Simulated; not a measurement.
**BCl2 (SMILES Cl[B]Cl): ROB88x+LYPc/ANO-R1 (sfX2C, exact exchange 0.7, exchange range short, omega 0.33 1/bohr)**

Aim: the energy change on altering one bond length of BCl2 at ROB88x+LYPc/ANO-R1 (sfX2C, exact exchange 0.7, exchange range short, omega 0.33 1/bohr), from 2 runs. 

The results are computed with an electronic-structure code.

## 1. Starting point

The species is BCl2 (3 atoms), typed as a doublet with charge 0. SMILES: `Cl[B]Cl`. Geometry: relaxed at PBE0-D4/def2-TZVP.

Bond lengths: Cl1–B2 1.720 Å, B2–Cl3 1.720 Å. Angles: Cl1–B2–Cl3 125.4°.

## 2. A single-point energy at ROB88x+LYPc/ANO-R1 (sfX2C, exact exchange 0.7, exchange range short, omega 0.33 1/bohr)

File in.yaml:

```yaml
crystal:
  periodic: [false, false, false]
  atoms:
    - {symbol: Cl, position_ang: [0.371500, -1.525600, 0.030000]}
    - {symbol: B, position_ang: [-0.463900, -0.050300, -0.256900]}
    - {symbol: Cl, position_ang: [0.081500, 1.511100, 0.213700]}
basis:
  gaussian: {orbitals: ANO-R1.json}
magnetization: {spin_polarized: false, initial_magnetization: 1}
hamiltonian:
  xc:
    text: |
      parameter a = 0.7
      parameter omega = 0.33/bohr
      exchange = b88_x - a*b88_x_sr(omega) + a*exact_x_sr(omega)
      correlation = lyp_c
  pseudopotentials: {relativity: scalar}
accuracy: high
```

The basis set ANO-R1 is read from a file made from the Basis Set Exchange's data (not shown).

Command:

```console
$ dft run in.yaml --threads 1 --pin off --max-ram 2610MiB --events-out events.jsonl --progress --plain --runs-dir runs
```

Output:

```text
Warning: RAYON_NUM_THREADS=1 ignored (pool sized by the plan → 1); use --threads N
Functional definition: unnamed
  parameter a = 0.7
  parameter omega = 0.33/bohr
  exchange = b88_x - a*b88_x_sr(omega) + a*exact_x_sr(omega)
  correlation = lyp_c
1201 factors; integrals over basis functions are off by at most 3.4e-9 eV
300 factors; integrals over basis functions are off by at most 2.0e-9 eV
mean field evaluation 1: about -25809.4030 eV, gradient 9.8e0 eV
mean field evaluation 2: about -25809.7371 eV, gradient 8.8e0 eV
mean field evaluation 4: about -25810.1046 eV, gradient 2.4e0 eV
mean field evaluation 8: about -25810.1285 eV, gradient 9.4e-2 eV
mean field evaluation 16: about -25810.1286 eV, gradient 3.8e-5 eV
mean field -25810.12860727 eV, -948.5047315837 hartree, gradient 4.7e-8 eV, S^2 0.750000; 0 other end points of the search recorded, 0 dependent functions left out
reference -25810.12865790 eV, -948.5047334442 hartree; 20, 19 occupied and 30, 31 virtual orbitals, 1201 factors
Total energy: -25810.12865790 eV, -948.5047334442 hartree
Relativity: scalar
```

Wall time 13 s (1 thread of Arm Neoverse V2, shared host); peak memory 0.26 GiB.

## 3. The distorted shape

in.yaml, as its differences from that of step 2:

```diff
@@ -3,3 +3,3 @@
   atoms:
-    - {symbol: Cl, position_ang: [0.371500, -1.525600, 0.030000]}
+    - {symbol: Cl, position_ang: [0.705653, -2.115708, 0.144758]}
     - {symbol: B, position_ang: [-0.463900, -0.050300, -0.256900]}
```

The basis set ANO-R1 is read from a file made from the Basis Set Exchange's data (not shown).

Command:

```console
$ dft run in.yaml --threads 1 --pin off --max-ram 2610MiB --events-out events.jsonl --progress --plain --runs-dir runs
```

Output:

```text
Warning: RAYON_NUM_THREADS=1 ignored (pool sized by the plan → 1); use --threads N
Functional definition: unnamed
  parameter a = 0.7
  parameter omega = 0.33/bohr
  exchange = b88_x - a*b88_x_sr(omega) + a*exact_x_sr(omega)
  correlation = lyp_c
1189 factors; integrals over basis functions are off by at most 3.2e-9 eV
312 factors; integrals over basis functions are off by at most 2.2e-9 eV
mean field evaluation 1: about -25806.9957 eV, gradient 1.4e1 eV
mean field evaluation 2: about -25807.1739 eV, gradient 1.4e1 eV
mean field evaluation 4: about -25808.2075 eV, gradient 4.0e0 eV
mean field evaluation 8: about -25808.2783 eV, gradient 7.9e-1 eV
mean field evaluation 16: about -25808.2843 eV, gradient 2.8e-3 eV
mean field evaluation 32: about -25739.8860 eV, gradient 1.6e2 eV
mean field -25808.28431199 eV, -948.4369549824 hartree, gradient 4.5e-8 eV, S^2 0.750000; 2 other end points of the search recorded, 0 dependent functions left out
reference -25808.28436312 eV, -948.4369568612 hartree; 20, 19 occupied and 30, 31 virtual orbitals, 1189 factors
Total energy: -25808.28436312 eV, -948.4369568612 hartree
Relativity: scalar
```

Wall time 15 s (1 thread of Arm Neoverse V2, shared host); peak memory 0.25 GiB.

## 4. Results

At ROB88x+LYPc/ANO-R1 (sfX2C, exact exchange 0.7, exchange range short, omega 0.33 1/bohr):

```
                                                          quantity          value
                                         first shape: total energy  -948.50473 Eh
                                                 first shape: ⟨S²⟩          0.750
                                     distorted shape: total energy  -948.43696 Eh
                                             distorted shape: ⟨S²⟩          0.750
energy change with the Cl1–B2 bond stretched from 1.720 to 2.407 Å       1.844 eV
```

In words: With the Cl1–B2 bond stretched from 1.720 to 2.407 Å the energy rises by 1.84 eV (43 kcal/mol). The first shape isn't relaxed at this level, so the change isn't measured from a minimum.
